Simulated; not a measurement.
in.yaml

```yaml
crystal:
  periodic: [false, false, false]
  atoms:
    - {symbol: B, position_ang: [0.000000, 0.000000, 1.251202]}
    - {symbol: Be, position_ang: [0.000000, 0.000000, -3.691798]}
    - {symbol: H, position_ang: [0.000000, 0.000000, 2.440597]}
basis:
  gaussian: {orbitals: "6-31++G**"}
magnetization: {spin_polarized: false, initial_magnetization: 2}
hamiltonian: {xc: {name: r2SCAN}, pseudopotentials: {relativity: scalar}}
correlation: {method: ccsd_t, frozen_orbitals: {B: 20}}
```

```sh
$ dft run in.yaml --threads 1 --pin off --events-out ev --progress --plain --max-ram 2393MiB
```

Q: What does the program do with this input?

A: Refused. The input was made wrong on purpose (wrong frozen-orbital counts), so the run isn't a sound calculation of what was asked.
```
Error: "frozen_orbitals" has no count for Be
```

Timing: the CCSD(T)/6-31++G** run behind this (3 atoms in its input) lasted 0.27 s of wall time on one thread of Arm Neoverse V1. The host was shared, and the program was a development build.
